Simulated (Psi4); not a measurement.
# CAM-B3LYP/cc-pVDZ run of Si2H5Cl (SMILES [SiH3][SiH2]Cl)

What is the vertical singlet–triplet gap of Si2H5Cl at CAM-B3LYP/cc-pVDZ? 

The calculation is run with Psi4 1.11.

2 further runs of the same task are left out: 2 set aside as unsound or not needed.

## Step 1: The molecule

The species is Si2H5Cl (8 atoms), meant as a singlet with charge 0. As SMILES, `[SiH3][SiH2]Cl`. Geometry: relaxed at PBE0-D4/def2-TZVP.

Bond lengths: Si1–Si2 2.338 Å, Si2–Cl3 2.065 Å, Si1–H4 1.488 Å, Si1–H5 1.486 Å, Si1–H6 1.486 Å, Si2–H7 1.485 Å, Si2–H8 1.485 Å. Some angles: Si1–Si2–Cl3 108.7°, Si1–Si2–H7 111.9°, Si1–Si2–H8 111.8°, Cl3–Si2–H7 107.7°, Cl3–Si2–H8 107.7°, Si2–Si1–H4 109.6°, Si2–Si1–H5 109.6°, Si2–Si1–H6 109.6°, H7–Si2–H8 108.8°, H4–Si1–H5 109.3°.

## Step 2: Energy and gradient at CAM-B3LYP/cc-pVDZ

calc.inp

```
memory 2200 mb

molecule mol {
  0 1
  Si    -0.706500     0.881800    -0.390300
  Si     0.573400    -0.938800     0.325900
  Cl     2.431600    -0.252900     0.908000
  H     -2.053000     0.410100    -0.813000
  H     -0.034300     1.540700    -1.540000
  H     -0.854500     1.855700     0.722100
  H     -0.041800    -1.622800     1.491400
  H      0.777200    -1.930900    -0.759900
  symmetry c1
}

set {
  puream               true
  e_convergence        1e-09
  d_convergence        1e-08
  scf_type             pk
  dft_radial_points    99
  dft_spherical_points 590
}

e_tot = gradient("cam-b3lyp/cc-pVDZ")
```

Started as:

```
$ psi4 -n 1 calc.inp calc.out
```

calc.out:

```text
Psi4 1.11 release

gradient() will perform analytic gradient computation.

   => Loading Basis Set <=

    Name: CC-PVDZ
    Role: ORBITAL
    Keyword: BASIS

         ---------------------------------------------------------
                                   SCF
                              RKS Reference
                        1 Threads,   2098 MiB Core
         ---------------------------------------------------------

  ==> Geometry <==

    Molecular point group: c1
    Full point group: C1

    Geometry (in Angstrom), charge = 0, multiplicity = 1:

       Center              X                  Y                   Z               Mass
    ------------   -----------------  -----------------  -----------------  -----------------
         SI          -1.530607536890     0.987920625157    -0.692957484296    27.976926534650
         SI          -0.250707536890    -0.832679374843     0.023242515704    27.976926534650
         CL           1.607492463110    -0.146779374843     0.605342515704    34.968852682000
         H           -2.877107536890     0.516220625157    -1.115657484296     1.007825032230
         H           -0.858407536890     1.646820625157    -1.842657484296     1.007825032230
         H           -1.678607536890     1.961820625157     0.419442515704     1.007825032230
         H           -0.865907536890    -1.516679374843     1.188742515704     1.007825032230
         H           -0.046907536890    -1.824779374843    -1.062557484296     1.007825032230

  Running in c1 symmetry.

  Rotational constants: A =      0.35916  B =      0.07559  C =      0.06531 [cm^-1]
  Rotational constants: A =  10767.33381  B =   2266.20699  C =   1957.86161 [MHz]
  Nuclear repulsion =  191.508261788930213

  Charge       = 0
  Multiplicity = 1
  Electrons    = 50
  Nalpha       = 25
  Nbeta        = 25

  ==> Algorithm <==

  SCF Algorithm Type is PK.
  DIIS enabled.
  MOM disabled.
  Fractional occupation disabled.
  Guess Type is SAD.
  Energy threshold   = 1.00e-09
  Density threshold  = 1.00e-08
  Integral threshold = 1.00e-12

  ==> Primary Basis <==

  Basis Set: CC-PVDZ
    Blend: CC-PVDZ
    Number of shells: 39
    Number of basis functions: 79
    Number of Cartesian functions: 82
    Spherical Harmonics?: true
    Max angular momentum: 2

  ==> DFT Potential <==

   => LibXC <=

    Version 7.1.2

   => Composite Functional: CAM-B3LYP <=

    CAM-B3LYP Hyb-GGA Exchange-Correlation Functional

    Deriv               =              1
    GGA                 =           TRUE
    Meta                =          FALSE

    Exchange Hybrid     =           TRUE
    MP2 Hybrid          =          FALSE

   => Exchange Functionals <=

    0.3500         Becke 88 [omega = 0.3300]
    0.4600   Short-range recipe for B88 functional - erf [omega = 0.3300]

   => Exact (HF) Exchange <=

    0.4600            HF,LR [omega = 0.3300]
    0.1900               HF

   => Correlation Functionals <=

    0.1900   Vosko, Wilk & Nusair (VWN5)
    0.8100   Lee, Yang & Parr

   => LibXC Density Thresholds  <==

    XC_HYB_GGA_XC_CAM_B3LYP:  1.00E-14

   => Molecular Quadrature <=

    Radial Scheme          =       TREUTLER
    Pruning Scheme         =           NONE
    Nuclear Scheme         =       TREUTLER

    Blocking Scheme        =         OCTREE
    BS radius alpha        =              1
    Pruning alpha          =              1
    Radial Points          =             99
    Spherical Points       =            590
    Total Points           =         441086
    Total Blocks           =           3182
    Max Points             =            256
    Max Functions          =             79
    Weights Tolerance      =       1.00E-15

  ==> Integral Setup <==

  Using in-core PK algorithm.
   Calculation information:
      Number of atoms:                   8
      Number of AO shells:              39
      Number of primitives:            175
      Number of atomic orbitals:        82
      Number of basis functions:        79

      Integral cutoff                 1.00e-12
      Number of threads:                 1

  Performing in-core PK
  Using 14983140 doubles for integral storage.
  We computed 292983 shell quartets total.
  Whereas there are 304590 unique shell quartets.

  Computing range-separated integrals for PK
  We computed 292983 wK shell quartets total.
  Whereas there are 304590 wK unique shell quartets.

  ==> DiskJK: Disk-Based J/K Matrices <==

    J tasked:                  Yes
    K tasked:                  Yes
    wK tasked:                 Yes
    Omega:               3.300E-01
    Memory [MiB]:              703
    Schwarz Cutoff:          1E-12

  Cached 100.0% of DFT collocation blocks in 0.850 [GiB].

  Minimum eigenvalue in the overlap matrix is 6.8108812550E-03.
  Reciprocal condition number of the overlap matrix is 1.6518062999E-03.
    Using symmetric orthogonalization.

  ==> Pre-Iterations <==

  SCF Guess: Superposition of Atomic Densities via on-the-fly atomic UHF (no occupation information).

   -------------------------
    Irrep   Nso     Nmo
   -------------------------
     A         79      79
   -------------------------
    Total      79      79
   -------------------------

  ==> Iterations <==

                        Total Energy        Delta E     RMS |[F,P]|

   @RKS iter SAD: -1041.79698547785779   -1.04180e+03   0.00000e+00
   @RKS iter   1: -1042.20975852157835   -4.12773e-01   2.40559e-03 ADIIS/DIIS
   @RKS iter   2: -1042.23070705957457   -2.09485e-02   1.23686e-03 ADIIS/DIIS
   @RKS iter   3: -1042.23621454212162   -5.50748e-03   1.76133e-04 ADIIS/DIIS
   @RKS iter   4: -1042.23636437897267   -1.49837e-04   6.45783e-05 DIIS
   @RKS iter   5: -1042.23638706692850   -2.26880e-05   1.51185e-05 DIIS
   @RKS iter   6: -1042.23638821230929   -1.14538e-06   2.98486e-06 DIIS
   @RKS iter   7: -1042.23638825764442   -4.53351e-08   5.70718e-07 DIIS
   @RKS iter   8: -1042.23638825980629   -2.16187e-09   1.02706e-07 DIIS
   @RKS iter   9: -1042.23638825988701   -8.07177e-11   3.34391e-08 DIIS
   @RKS iter  10: -1042.23638825989246   -5.45697e-12   4.84715e-09 DIIS
  Energy and wave function converged.

  ==> Post-Iterations <==

   Electrons on quadrature grid:
      Ntotal   =   50.0000000088 ; deviation = 8.790e-09

    Orbital Energies [Eh]
    ---------------------

    Doubly Occupied:

       1A   -101.602860     2A    -66.250477     3A    -66.215760
       4A     -9.523816     5A     -7.284976     6A     -7.278585
       7A     -7.278583     8A     -5.397796     9A     -5.367435
      10A     -3.758893    11A     -3.755170    12A     -3.754986
      13A     -3.725903    14A     -3.725789    15A     -3.725698
      16A     -0.907400    17A     -0.654364    18A     -0.587733
      19A     -0.455740    20A     -0.454019    21A     -0.422127
      22A     -0.417102    23A     -0.412667    24A     -0.374302
      25A     -0.345583

    Virtual:

      26A      0.030287    27A      0.057707    28A      0.063930
      29A      0.094669    30A      0.107027    31A      0.120750
      32A      0.126857    33A      0.257990    34A      0.296607
      35A      0.297199    36A      0.321570    37A      0.326513
      38A      0.332868    39A      0.342500    40A      0.352203
      41A      0.387839    42A      0.476888    43A      0.479171
      44A      0.495172    45A      0.496996    46A      0.506372
      47A      0.541912    48A      0.551176    49A      0.576018
      50A      0.619508    51A      0.664375    52A      0.671903
      53A      0.719747    54A      0.785710    55A      0.811211
      56A      0.835453    57A      0.884766    58A      0.902111
      59A      0.911592    60A      0.946412    61A      0.972317
      62A      0.975800    63A      0.992877    64A      1.293797
      65A      1.315243    66A      1.381184    67A      1.437679
      68A      1.440920    69A      1.551683    70A      1.578118
      71A      1.578981    72A      1.681890    73A      1.710291
      74A      1.710425    75A      1.907899    76A      1.954628
      77A      1.991675    78A      2.055187    79A      2.100078

    Final Occupation by Irrep:
              A
    DOCC [    25 ]
    NA   [    25 ]
    NB   [    25 ]

  @RKS Final Energy: -1042.23638825989246

   => Energetics <=

    Nuclear Repulsion Energy =            191.5082617889302128
    One-Electron Energy =               -1822.3540380296185504
    Two-Electron Energy =                 643.2921078107461881
    DFT Exchange-Correlation Energy =     -54.6827198299504218
    Empirical Dispersion Energy =           0.0000000000000000
    VV10 Nonlocal Energy =                  0.0000000000000000
    Total Energy =                      -1042.2363882598924647

Computation Completed

Properties will be evaluated at   0.000000,   0.000000,   0.000000 [a0]

Properties computed using the SCF density matrix

 Multipole Moments:

 ------------------------------------------------------------------------------------
     Multipole            Electronic (a.u.)      Nuclear  (a.u.)        Total (a.u.)
 ------------------------------------------------------------------------------------

 L = 1.  Multiply by 2.5417464519 to convert [e a0] to [Debye]
 Dipole X            :          6.8811011           -7.4416977           -0.5605966
 Dipole Y            :         -0.9722993            0.8721677           -0.1001316
 Dipole Z            :          2.6407219           -2.8305720           -0.1898502
 Magnitude           :                                                    0.6002816

 ------------------------------------------------------------------------------------

	total time  =         43 seconds =       0.72 minutes

         ------------------------------------------------------------
                                   SCF GRAD
         ------------------------------------------------------------

  ==> Geometry <==

    Molecular point group: c1
    Full point group: C1

    Geometry (in Angstrom), charge = 0, multiplicity = 1:

       Center              X                  Y                   Z               Mass
    ------------   -----------------  -----------------  -----------------  -----------------
         SI          -1.530607536890     0.987920625157    -0.692957484296    27.976926534650
         SI          -0.250707536890    -0.832679374843     0.023242515704    27.976926534650
         CL           1.607492463110    -0.146779374843     0.605342515704    34.968852682000
         H           -2.877107536890     0.516220625157    -1.115657484296     1.007825032230
         H           -0.858407536890     1.646820625157    -1.842657484296     1.007825032230
         H           -1.678607536890     1.961820625157     0.419442515704     1.007825032230
         H           -0.865907536890    -1.516679374843     1.188742515704     1.007825032230
         H           -0.046907536890    -1.824779374843    -1.062557484296     1.007825032230

  Nuclear repulsion =  191.508261788930213

  ==> Basis Set <==

  Basis Set: CC-PVDZ
    Blend: CC-PVDZ
    Number of shells: 39
    Number of basis functions: 79
    Number of Cartesian functions: 82
    Spherical Harmonics?: true
    Max angular momentum: 2

  ==> DirectJKGrad: Integral-Direct SCF Gradients <==

    Gradient:                    1
    J tasked:                  Yes
    K tasked:                  Yes
    wK tasked:                 Yes
    Omega:               3.300E-01
    Integrals threads:           1
    Schwarz Cutoff:          1E-12

  ==> DFT Potential <==

   => LibXC <=

    Version 7.1.2

   => Composite Functional: CAM-B3LYP <=

    CAM-B3LYP Hyb-GGA Exchange-Correlation Functional

    Deriv               =              1
    GGA                 =           TRUE
    Meta                =          FALSE

    Exchange Hybrid     =           TRUE
    MP2 Hybrid          =          FALSE

   => Exchange Functionals <=

    0.3500         Becke 88 [omega = 0.3300]
    0.4600   Short-range recipe for B88 functional - erf [omega = 0.3300]

   => Exact (HF) Exchange <=

    0.4600            HF,LR [omega = 0.3300]
    0.1900               HF

   => Correlation Functionals <=

    0.1900   Vosko, Wilk & Nusair (VWN5)
    0.8100   Lee, Yang & Parr

   => LibXC Density Thresholds  <==

    XC_HYB_GGA_XC_CAM_B3LYP:  1.00E-14

   => Molecular Quadrature <=

    Radial Scheme          =       TREUTLER
    Pruning Scheme         =           NONE
    Nuclear Scheme         =       TREUTLER

    Blocking Scheme        =         OCTREE
    BS radius alpha        =              1
    Pruning alpha          =              1
    Radial Points          =             99
    Spherical Points       =            590
    Total Points           =         441086
    Total Blocks           =           3182
    Max Points             =            256
    Max Functions          =             79
    Weights Tolerance      =       1.00E-15

  -Total Gradient:
     Atom            X                  Y                   Z
    ------   -----------------  -----------------  -----------------
       1       -0.000147679898     0.000350811583    -0.000098356325
       2        0.009579231052     0.002945906321     0.003087881304
       3       -0.011284435214    -0.003932975036    -0.003566796089
       4        0.002081364470     0.000685631336     0.000656772094
       5       -0.000983130312    -0.001038316636     0.001777928649
       6        0.000269703674    -0.001500666046    -0.001684975279
       7        0.000886862210     0.000998693963    -0.001846828334
       8       -0.000400284362     0.001494651894     0.001674439863

	total time  =         76 seconds =       1.27 minutes

    Psi4 run time: 0:01:59.54
```

It took 2 min on 1 thread of Intel Xeon Platinum 8488C (Sapphire Rapids), shared host; peak memory 1.3 GiB.

(Part 1 of 2 ends here.)
